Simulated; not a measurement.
A made-up structure of C₄H₃N, singlet:

C1  (-0.706, 0.299, -0.431)
C2  (0.200, 0.932, 0.359)
N3  (0.954, 1.572, 1.044)
C4  (-0.172, -0.925, -1.130)
C5  (-0.893, -1.163, -0.114)
H6  (1.589, 2.121, 1.623)
H7  (0.430, -1.123, -1.997)
H8  (-1.428, -1.735, 0.621)
(Å)

It is relaxed with PBE-D4/def2-SVP and then PBE0-D4/def2-TZVP. Atoms count as bonded within 1.22 times the sum of their covalent radii (H–H: 0.88 Å). The end point is not checked to be a true minimum.

Q: Does its bonding change? (A judgement: the text doesn't fix the answer.)

A: The calculation gives: No: no bond forms or breaks.

Where it ends: The first stage lowers the energy by 1.44 eV in 18 steps. It ends as C₄H₃N (N=C=C1C=C1):
C1  (0.034, -0.121, -0.004)
C2  (0.616, 0.833, 0.632)
N3  (1.304, 1.613, 1.302)
C4  (-0.237, -0.919, -1.193)
C5  (-0.975, -1.162, -0.153)
H6  (0.956, 2.574, 1.279)
H7  (0.039, -1.124, -2.213)
H8  (-1.763, -1.718, 0.326)
(Å)

For scale, one of the runs: PBE0-D4/def2-TZVP relaxation, 173 basis functions, launched by `dft run in.yaml --threads 2 --pin off --events-out ev --progress --plain --max-ram 4352MiB`. The run took about 62 s on 2 CPU threads of an Intel Xeon Platinum 8259CL (shared host).
